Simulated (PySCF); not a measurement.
# BH2 (boron dihydride) at NEVPT2(5,6)/cc-pVDZ

What is the vertical doublet–quartet gap of BH2 (boron dihydride) at NEVPT2(5,6)/cc-pVDZ? The job is set up through a Python script.

The results are computed with PySCF 2.14.0.

7 further runs of the same task are left out: 7 set aside as unsound or not needed.

## Step 1: The system as given

The species is BH2 (3 atoms), meant as a doublet with charge 0. As SMILES, `[BH2]`. Geometry: relaxed at GFN2-xTB.

Bond lengths: B1–H2 1.159 Å, B1–H3 1.159 Å. Angles: H2–B1–H3 128.4°.

## Step 2: A single-point energy at NEVPT2(5,6)/cc-pVDZ

job.py

```python
import numpy
from pyscf import gto, scf, mp, mcscf, mrpt

mol = gto.M(
    atom='''
B      0.496696    -0.314129     0.243094
H      0.529161     1.861985     0.493181
H     -1.025857    -1.547856    -0.736294
''',
    basis='cc-pvdz',
    charge=0,
    spin=1,
    unit='bohr',
    verbose=4,
    max_memory=1860,
)

mf = scf.ROHF(mol)
mf.conv_tol = 1e-10
mf.kernel()
if not mf.converged:
    mf = mf.newton().run(mf.mo_coeff, mf.mo_occ)

pt = mp.MP2(scf.addons.convert_to_uhf(mf)).run()
noons, natorbs = mcscf.addons.make_natural_orbitals(pt)
print('natural occupations', numpy.round(noons[:40], 4))
cas = mcscf.CASSCF(mf, 6, 5)
cas.fix_spin_(ss=0.75)
cas.natorb = True
cas.kernel(natorbs)
e_pt2 = mrpt.NEVPT(cas).kernel()
e_tot = cas.e_tot + e_pt2
print(f'total energy: {e_tot:.8f} hartree')
```

The run is started by

```
$ OMP_NUM_THREADS=1 python job.py
```

Output:

```text
PySCF version 2.14.0

[INPUT] num. atoms = 3
[INPUT] num. electrons = 7
[INPUT] charge = 0
[INPUT] spin (= nelec alpha-beta = 2S) = 1
[INPUT] symmetry False subgroup None
[INPUT] Mole.unit = bohr
[INPUT] Symbol           X                Y                Z      unit          X                Y                Z       unit  Magmom
[INPUT]  1 B      0.262840203955  -0.166229908089   0.128639804911 AA    0.496696000000  -0.314129000000   0.243094000000 Bohr   0.0
[INPUT]  2 H      0.280019942108   0.985320029075   0.260980146059 AA    0.529161000000   1.861985000000   0.493181000000 Bohr   0.0
[INPUT]  3 H     -0.542860146063  -0.819090120986  -0.389630005337 AA   -1.025857000000  -1.547856000000  -0.736294000000 Bohr   0.0

nuclear repulsion = 4.81824332927891
number of shells = 11
number of NR pGTOs = 40
number of NR cGTOs = 24
basis = cc-pvdz
ecp = {}

[... 35 lines left out ...]
converged SCF energy = -25.7504402711306
[... 34 lines left out ...]
sorting_mo_energy = False
[... 28 lines left out ...]
1-step CASSCF converged in   7 macro ( 82 JK  21 micro) steps
[... 2 lines left out ...]
Natural orbital (expansion on meta-Lowdin AOs) in CAS space
[... 44 lines left out ...]
CASSCF energy = -25.7849219408475
[... 6 lines left out ...]
Natural orbital (expansion on meta-Lowdin AOs) in CAS space
[... 52 lines left out ...]
Nevpt2 Energy = -0.037189197742828
total energy: -25.82211114 hartree
```

Wall time 2.4 s (1 thread of Arm Neoverse N1, shared host); peak memory 0.12 GiB.

## Step 3: The quartet at the same level

input.py

```python
import numpy
from pyscf import gto, scf, mp, mcscf, mrpt

mol = gto.Mole()
mol.atom = '''
B      0.496696    -0.314129     0.243094
H      0.529161     1.861985     0.493181
H     -1.025857    -1.547856    -0.736294
'''
mol.verbose = 3
mol.basis = 'cc-pvdz'
mol.max_memory = 1860
mol.spin = 3
mol.unit = 'bohr'
mol.charge = 0
mol.build()

mf = mol.ROHF()
mf.conv_tol = 1e-10
mf.kernel()
if not mf.converged:
    mf = mf.newton().run(mf.mo_coeff, mf.mo_occ)

pt = mp.MP2(scf.addons.convert_to_uhf(mf)).run()
noons, natorbs = mcscf.addons.make_natural_orbitals(pt)
print('natural occupations', numpy.round(noons[:40], 4))
cas = mcscf.CASSCF(mf, 6, 5)
cas.fix_spin_(ss=3.75)
cas.natorb = True
cas.kernel(natorbs)
e_pt2 = mrpt.NEVPT(cas).kernel()
e_tot = cas.e_tot + e_pt2
print('E(%s) = %.9f' % ('NEVPT2', e_tot))
```

The run is started by

```
$ OMP_NUM_THREADS=1 python input.py
```

Output:

```text
converged SCF energy = -25.5517709875722
E(UMP2) = -25.6182227231523  E_corr = -0.0664517355800292
E(SCS-UMP2) = -25.6182148820454  E_corr = -0.0664438944731306
natural occupations [1.9998e+00 1.9694e+00 9.9950e-01 9.9200e-01 9.9160e-01 1.0700e-02
 7.3000e-03 5.5000e-03 5.1000e-03 3.9000e-03 3.0000e-03 2.8000e-03
 2.8000e-03 2.7000e-03 1.1000e-03 9.0000e-04 5.0000e-04 3.0000e-04
 3.0000e-04 2.0000e-04 2.0000e-04 1.0000e-04 1.0000e-04 0.0000e+00]
CASSCF energy = -25.5871608554215
CASCI E = -25.5871608554215  E(CI) = -6.59433973726521  S^2 = 3.7500000
Sr    (-1)',   E = -0.02085793345541
Si    (+1)',   E = -0.00007024486610
Sijrs (0)  ,   E = -0.00030411812597
Sijr  (+1) ,   E = -0.00018875411612
Srsi  (-1) ,   E = -0.00054764556014
Srs   (-2) ,   E = -0.01774246504277
Sij   (+2) ,   E = -0.00001885872373
Sir   (0)' ,   E = -0.00048935886480
Nevpt2 Energy = -0.040219378755041
E(NEVPT2) = -25.627380234
```

Run time: 1.4 s. Hardware: 1 thread of Arm Neoverse N1, shared host; peak memory 0.12 GiB.

## Step 4: Results

Level: NEVPT2(5,6)/cc-pVDZ.

| quantity | value |
| --- | --- |
| doublet: total energy | -25.82211 Eh |
| doublet: dipole moment (Hartree–Fock density) | 0.41 D |
| quartet: total energy | -25.62738 Eh |
| quartet: dipole moment (Hartree–Fock density) | 1.33 D |
| vertical energy of the quartet above the doublet | 5.299 eV |

At this shape the quartet lies 5.30 eV (511 kJ/mol) above the doublet. Mulliken charges (doublet) of the mean-field density run from -0.04 on H2 to +0.08 on B1. Mulliken charges (quartet) of the mean-field density run from -0.38 on B1 to +0.19 on H2; they depend strongly on the basis.
